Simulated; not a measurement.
Born–Oppenheimer molecular dynamics of BH3N (5 atoms, charge 0, multiplicity 2). It starts at the highest image of a converged band. Of that band: Neighbouring images differ by up to 1.4 eV, so the band resolves the path poorly. A vibrational analysis at the climbing image gives one clearly imaginary mode, 1470i cm⁻¹: a first-order saddle point.

Method: UKS PBE-D4/def2-SVP.

```
ensemble                      : NVE (velocity Verlet)
time step                     : 0.5 fs
steps asked                   : 200
starting velocities drawn for : 300 K
seed                          : 11470
```

First frame:

```xyz
5
Properties=species:S:1:pos:R:3
B 0.519 -0.168 1.256
N -0.055 0.160 -0.128
H 0.398 -0.931 -0.082
H -1.027 -0.122 -0.351
H 0.215 0.988 -0.736
```

What does the run give?

All steps were run.

```json
{"steps done": "200", "time covered": "100 fs", "mean temperature over the second half": "751 K", "spread of the potential energy over the second half": "14.7 meV per atom", "mean potential energy of the second half above the start": "-35.0 meV per atom"}
```

The conserved energy stayed within 0.29 meV per atom of its start (net change -0.11 meV per atom), so the integration is sound. The system heated up, since it started high on the potential surface and ran downhill. A run of 0.1 ps of so small a system gives no equilibrium averages.

What happens to the structure?

The step under study would form N2–H3 and break B1–H3. These pairs go: N2–H3 1.18 → 1.10 Å, B1–H3 1.54 → 2.23 Å. In the last frame they stand as after the step (other bonds may differ from the relaxed reactants and products). It ends as one piece, BH3N. Pairs count as bonded within 1.25 times the sum of covalent radii (0.12 Å more for H–H). Another seed would give other details.

How do temperature and energy run in time?


```tsv
time (fs)	T (K)	potential energy less start (eV)	conserved less start (meV/atom)
0.0	300	0.000	0.00
8.0	171	0.051	0.21
16.0	1013	-0.277	-0.01
24.0	1130	-0.321	0.12
32.0	774	-0.184	-0.04
40.0	433	-0.051	0.17
48.0	439	-0.053	0.07
56.0	844	-0.211	0.01
64.0	707	-0.158	0.05
72.0	777	-0.186	-0.20
80.0	429	-0.051	-0.09
88.0	1015	-0.277	-0.03
96.0	756	-0.177	-0.10
```

The run took 3 min on 1 thread of Intel(R) Xeon(R) 6975P-C (Granite Rapids), with other jobs on the host, peak memory 0.11 GiB.
